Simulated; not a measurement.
**How far a parabola holds: energy against volume of rock-salt CsF**

Results of LDA (PAW) for rock-salt CsF. Run with plane-wave cutoff 520 eV, 10×10×10 k mesh, Fermi–Dirac smearing 0.01 eV, scalar-relativistic PAW data made under PBE. The cell has no free parameter but its volume, all volumes share cutoff and mesh, and the runs aren't spin-polarised. Energies are free energies at the run's smearing, counted from the lowest row; static lattice.

| V (Å³/atom) | E (meV/atom) |
|---|---|
| 23.064 | ? |
| 23.555 | 4.49 |
| 24.046 | 1.07 |
| 24.536 | 0.00 |
| 25.027 | 1.00 |
| 25.518 | 3.83 |

Fit E of the 5 rows that show it with a parabola. With u = V - 24.5, the rows have u = -0.9450, -0.4540, 0.0360, 0.5270, 1.0180. Least squares gives E = 0.013 - 0.5987·u + 4.3207·u². Residuals (row less fit): 0.053, -0.105, 0.003, 0.103, -0.051; standard error 0.116 (degrees of freedom: 2). The fitted curve has its minimum at V = 24.6, where E = -0.01. Its curvature is d²E/dV² = 2 × 4.3207 meV/Å⁶, so B = V0·d²E/dV² × 0.1602 = 34.0 GPa.

**Question.** Predict the withheld E at V = 23.064 from the fit, and compare with the calculation.

**Answer.** u = -1.4360, so E = 0.013 - 0.5987 × (-1.4360) + 4.3207 × (-1.4360)² = 9.782 meV/atom. The calculation gives 10.56 meV/atom, 0.778 meV/atom above the prediction (7.4 % of the range of E in the table). The row lies outside the fitted rows, so this is an extrapolation. From the scatter of the fitted rows alone, a prediction at this place has a standard error of 0.275 meV/atom, so the miss is 2.8 times that.

The residuals are curvature that a parabola lacks, not noise. A solid that stiffens under compression and softens on expansion lies above the parabola at the compressed end and under it at the expanded end, as this row does. A third-order Birch-Murnaghan fit to the whole scan has B0 = 33.8 GPa. Only scans are tabulated whose curvature falls smoothly with volume, and where the parabola meets the shown rows within 5 % of their range and misses the end by 0.1 meV or more.

Spin–orbit coupling is not included.
